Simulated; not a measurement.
Reactions of C3H5FO, SMILES `CC1(F)CO1`.

Gas-phase electronic energies from the program, PBE0-D4/def2-TZVP geometries. CCSD(T)/CBS adds triple-zeta CCSD(T) − MP2 to the extrapolated MP2 energy (def2 sets, frozen cores). This one scheme is used for every species. DFT in def2-TZVPP. B3LYP here is the variant with VWN-RPA as its local correlation; programs differ in this. Each species was taken in one conformer, which may not be the lowest.

```csv
reaction,HF/CBS(def2) (kJ/mol),B3LYP-D4 (kJ/mol),CCSD(T)/CBS(def2) (kJ/mol)
`CC1(F)CO1` + `FCS` → `CSCF` + `FC1CO1`,31,27,29
`CC1(F)CO1` + CH₄ → `CC1(C)CO1` + H–F,6,-3,-21
`CC1(F)CO1` + `NN` → `CNN` + `FC1CO1`,47,47,51
`CC1(F)CO1` + HCl → `FC1(Cl)CO1` + CH₄,49,36,44
```

Largest T1 diagnostic: 0.012, for `FC1CO1`.

Wall times of runs on species here: PBE0-D4/def2-TZVP vibrational analysis (10 runs), 1.2 s to 2.3 min each. They ran on 2 to 4 threads of Arm Neoverse V1 (where recorded). Some shared hosts; development build.
